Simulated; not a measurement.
Consider the formal loss of a carbene: `CCC(=N)F` → `[CH2]` (triplet) + `CC(=N)F`.

Gas-phase electronic energies from the program, PBE0-D4/def2-TZVP geometries. CBS: MP2 limit from def2 TZ/QZ plus the TZ coupled-cluster correction, frozen cores. This one scheme is used for every species. Functionals use def2-TZVPP. B3LYP here is the variant with VWN-RPA as its local correlation; programs differ in this. HSE06 is defined as in plane-wave codes. Triplets are unrestricted, without spin–orbit coupling. Each species was taken in one conformer, which may not be the lowest.

| level | ΔE (kJ/mol) | difference from CCSD(T)/CBS |
| --- | --- | --- |
| LDA (SPW92) | 512.9 | 71.5 |
| PBE-D4 | 446.5 | 5.1 |
| revPBE-D4 | 433.7 | -7.7 |
| BLYP-D4 | 433.3 | -8.1 |
| r2SCAN-D4 | 417.8 | -23.6 |
| B97M-V | 440.6 | -0.8 |
| PBE0-D4 | 437.7 | -3.7 |
| B3LYP-D4 | 433.1 | -8.3 |
| r2SCANh-D4 | 416.0 | -25.4 |
| r2SCAN0-D4 | 413.7 | -27.7 |
| HSE06-D4 | 437.9 | -3.5 |
| BHLYP-D4 | 421.6 | -19.8 |
| CAM-B3LYP-D4 | 438.0 | -3.4 |
| ωB97X-V | 452.0 | 10.6 |
| ωB97M-V | 443.4 | 2.0 |
| B2PLYP | 431.7 | -9.7 |
| PBE | 440.5 | -0.9 |
| revPBE | 415.0 | -26.4 |
| BLYP | 420.3 | -21.1 |
| r2SCAN | 416.1 | -25.3 |
| PBE0 | 432.6 | -8.8 |
| B3LYP | 423.7 | -17.7 |
| r2SCAN0 | 411.8 | -29.6 |
| HSE06 | 433.2 | -8.2 |
| BHLYP | 415.0 | -26.4 |
| LC-ωPBE | 428.9 | -12.5 |
| RPA@PBE/def2-TZVPP | 426.3 | -15.1 |
| HF/def2-SVP | 306.3 | -135.1 |
| MP2/def2-SVP | 441.7 | 0.3 |
| CCSD/def2-SVP | 423.9 | -17.5 |
| CCSD(T)/def2-SVP | 432.6 | -8.8 |
| HF/def2-TZVPP | 294.0 | -147.4 |
| CCSD/def2-TZVPP | 419.8 | -21.6 |
| CCSD(T)/def2-TZVPP | 431.2 | -10.2 |
| HF/def2-QZVPP | 293.2 | -148.2 |
| MP2/def2-QZVPP | 449.5 | 8.1 |
| SCS-MP2/def2-QZVPP | 451.8 | 10.4 |
| HF/CBS(def2) | 293.1 | -148.3 |
| MP2/CBS(def2) | 454.1 | 12.7 |
| CCSD/CBS(def2) | 430.0 | -11.4 |
| CCSD(T)/CBS | 441.4 | 0 |

Largest T1 diagnostic among the species: 0.012.

From r2SCAN to r2SCAN0 (25 % exact exchange), in def2-TZVPP and without D4, ΔE moves by −4.3 kJ/mol. At CCSD(T), def2-SVP lies −8.8 kJ/mol from the extrapolated value and def2-TZVPP −10.2 kJ/mol. Leaving LDA and LC-ωPBE aside and taking each functional with its dispersion term where it has one, the values spread over 38.3 kJ/mol, from r2SCAN0-D4 to ωB97X-V. LDA lies +72.3 kJ/mol from PBE without D4.

CCSD(T)/CBS has its own doubt, a few kJ/mol and more with outer-core shells, so smaller differences from it don't rank the levels.

Wall times of runs on species here (3 to 11 atoms): BLYP-D4/def2-TZVPP single point (3 runs), 0.45 to 1.9 s each; PBE0-D4/def2-TZVPP single point (3 runs), 0.5 to 2.3 s each; B3LYP-D4/def2-TZVPP single point (3 runs), 0.66 to 3.4 s each; r2SCAN-D4/def2-TZVPP single point (3 runs), 0.91 to 4.4 s each; wB97M-V/def2-TZVPP single point (3 runs), 1.6 to 9 s each; PBE0-D4/def2-TZVP vibrational analysis (3 runs), 1.9 s to 2 min each. They ran on 2 to 4 threads of AMD EPYC 7R13 or Arm Neoverse V1. The hosts were shared, and the program was a development build.
